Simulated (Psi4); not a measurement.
# UMP2/6-31G (Cholesky decomposition, density fitting for correlation) run of C2H2NO (SMILES C=N[C]=O)

Aim: the energy difference between two shapes of C2H2NO at UMP2/6-31G (Cholesky decomposition, density fitting for correlation), from 2 runs. 

The calculation is run with Psi4 1.11.

1 further run of the same task is left out (it didn't finish).

### 1 The system as given

C2H2NO: 6 atoms, total charge 0, spin state doublet. SMILES: `C=N[C]=O`. The shape is that of a GFN2-xTB optimisation.

Bond lengths: C1–N2 1.319 Å, N2–C3 1.199 Å, C3–O4 1.165 Å, C1–H5 1.075 Å, C1–H6 1.072 Å. Angles: C1–N2–C3 151.0°, N2–C3–O4 169.6°, N2–C1–H5 121.5°, N2–C1–H6 117.0°, H5–C1–H6 121.5°.

### 2 A single-point energy at UMP2/6-31G (Cholesky decomposition, density fitting for correlation)

input.dat

```
memory 1.6 GB

molecule {
  0 2
  C     -0.324930     0.989840     0.115090
  N      0.143300    -0.231710     0.279870
  C      0.429890    -1.312090    -0.153750
  O      0.767450    -2.404910    -0.377310
  H     -0.657980     1.339070    -0.845860
  H     -0.357730     1.619800     0.981960
  symmetry c1
  no_reorient
  no_com
}

set reference uhf
set scf_type cd
set freeze_core true
set mp2_type df

result, w = energy('mp2/6-31G', return_wfn=True)
print_variables()
```

Run with:

```
psi4 -n 1 input.dat output.dat
```

output.dat:

```text
[...]
  Running in c1 symmetry.
[...]
  Nuclear repulsion =   98.496633145104326
[...]
  Multiplicity = 2
[...]
  Nalpha       = 15
  Nbeta        = 14
[...]
    Number of basis functions: 40
[...]
   @UHF iter   1:  -205.96694949280175   -5.97670e-01   1.03579e-02 DIIS/ADIIS
[...]
   @UHF iter  20:  -206.05455773243190   -1.33582e-12   6.11268e-09 DIIS
[...]
   @S^2 Observed:                8.043732184E-01
[...]
    Orbital Energies [Eh]
    ---------------------
    Alpha Occupied:
       1A    -20.626532     2A    -15.627192     3A    -11.431136
       4A    -11.306182     5A     -1.497226     6A     -1.316386
       7A     -1.045955     8A     -0.757903     9A     -0.712562
      10A     -0.697288    11A     -0.689755    12A     -0.619505
      13A     -0.539541    14A     -0.433775    15A     -0.328245
    Alpha Virtual:
      16A      0.170619    17A      0.237918    18A      0.254116
      19A      0.299883    20A      0.330829    21A      0.410913
      22A      0.567831    23A      0.656552    24A      0.673830
      25A      0.743381    26A      0.753767    27A      0.879259
[...]
  @UHF Final Energy:  -206.05455773243190
   => Energetics <=
    Nuclear Repulsion Energy =             98.4966331451043260
    One-Electron Energy =                -474.4392441204718125
    Two-Electron Energy =                 169.8880532429355696
    Total Energy =                       -206.0545577324319027
  UHF NO Occupations:
  HONO-2 :   13  A 1.9970215
  HONO-1 :   14  A 1.9796907
[...]
 Multipole Moments:
 ------------------------------------------------------------------------------------
     Multipole            Electronic (a.u.)      Nuclear  (a.u.)        Total (a.u.)
 ------------------------------------------------------------------------------------
 L = 1.  Multiply by 2.5417464519 to convert [e a0] to [Debye]
 Dipole X            :        -13.2195163           12.7684070           -0.4511093
 Dipole Y            :         38.6661209          -37.4843807            1.1817403
 Dipole Z            :          2.0312471           -2.1831061           -0.1518590
 Magnitude           :                                                    1.2739980
[...]
```

Wall time 1.3 s (1 thread of INTEL XEON PLATINUM 8581C at 2.30GHz (Emerald Rapids), shared host); peak memory 0.2 GiB.

### 3 The distorted shape

run.py

```python
import psi4

psi4.set_memory(1600000000)
psi4.set_num_threads(1)
psi4.core.set_output_file('psi4.out', False)

m = psi4.geometry("""
0 2
C
N 1 1.353636
C 2 1.228562 1 146.69478
O 3 1.169749 2 162.18304 1 149.08435
H 1 1.005782 2 119.93188 3 1.83345
H 1 1.210811 5 123.7421 2 -165.05935
symmetry c1
no_reorient
no_com
""")

psi4.set_options({
    'reference': 'uhf',
    'scf_type': 'cd',
    'freeze_core': True,
    'mp2_type': 'df',
})

result, w = psi4.energy("mp2/6-31G", molecule=m, return_wfn=True)
print(f'total energy {result:.8f} hartree = {result * 27.211386:.5f} eV')
```

Run with:

```
python run.py
```

psi4.out:

```text
[...]
  Running in c1 symmetry.
[...]
  Nuclear repulsion =   97.024595400122706
[...]
  Multiplicity = 2
[...]
  Nalpha       = 15
  Nbeta        = 14
[...]
    Number of basis functions: 40
[...]
   @UHF iter   1:  -205.94179332693477   -7.44634e-01   1.05460e-02 DIIS/ADIIS
[...]
   @UHF iter  21:  -206.03510642001561   -3.01270e-12   9.12199e-09 DIIS
[...]
   @S^2 Observed:                8.228808564E-01
[...]
    Orbital Energies [Eh]
    ---------------------
    Alpha Occupied:
       1A    -20.631361     2A    -15.630006     3A    -11.435540
       4A    -11.318776     5A     -1.497823     6A     -1.297114
       7A     -1.029358     8A     -0.761316     9A     -0.714714
      10A     -0.683762    11A     -0.676585    12A     -0.606415
      13A     -0.532457    14A     -0.433414    15A     -0.334346
    Alpha Virtual:
      16A      0.148000    17A      0.211926    18A      0.224683
      19A      0.310220    20A      0.325508    21A      0.416233
      22A      0.570394    23A      0.658589    24A      0.668789
      25A      0.742997    26A      0.755385    27A      0.867420
[...]
  @UHF Final Energy:  -206.03510642001561
   => Energetics <=
    Nuclear Repulsion Energy =             97.0245954001227062
    One-Electron Energy =                -471.5511069794440573
    Two-Electron Energy =                 168.4914051593057138
    Total Energy =                       -206.0351064200156088
  UHF NO Occupations:
  HONO-2 :   13  A 1.9959046
  HONO-1 :   14  A 1.9724407
[...]
 Multipole Moments:
 ------------------------------------------------------------------------------------
     Multipole            Electronic (a.u.)      Nuclear  (a.u.)        Total (a.u.)
 ------------------------------------------------------------------------------------
 L = 1.  Multiply by 2.5417464519 to convert [e a0] to [Debye]
 Dipole X            :          0.1323109           -0.3264500           -0.1941391
 Dipole Y            :         -1.0774319            1.0031310           -0.0743009
 Dipole Z            :          3.0612190           -4.3565260           -1.2953070
 Magnitude           :                                                    1.3118806
[...]
```

Standard output:

```text
total energy -206.43313712 hartree = -5617.33178 eV
```

Run time: 1.2 s. Hardware: 1 thread of INTEL XEON PLATINUM 8581C at 2.30GHz (Emerald Rapids), shared host; peak memory 0.2 GiB.

### 4 Summary of results

Level: UMP2/6-31G (Cholesky decomposition, density fitting for correlation), 4 core orbitals frozen.

```
                                                                   quantity          value
                                                  first shape: total energy  -206.44589 Eh
    first shape: HOMO energy (Hartree–Fock orbitals) (highest over α and β)       -8.93 eV
     first shape: LUMO energy (Hartree–Fock orbitals) (lowest over α and β)        2.93 eV
                   first shape: correlation energy (4 core orbitals frozen)     -391.3 mEh
                             first shape: ⟨S²⟩ of the reference determinant          0.804
                                              distorted shape: total energy  -206.43314 Eh
distorted shape: HOMO energy (Hartree–Fock orbitals) (highest over α and β)       -9.10 eV
 distorted shape: LUMO energy (Hartree–Fock orbitals) (lowest over α and β)        2.84 eV
               distorted shape: correlation energy (4 core orbitals frozen)     -398.0 mEh
                         distorted shape: ⟨S²⟩ of the reference determinant          0.823
                                     energy change with the atoms displaced       0.347 eV
```

**Reading.** With the atoms displaced the energy rises by 0.35 eV (8.0 kcal/mol). The first shape isn't relaxed at this level, so the change isn't measured from a minimum.
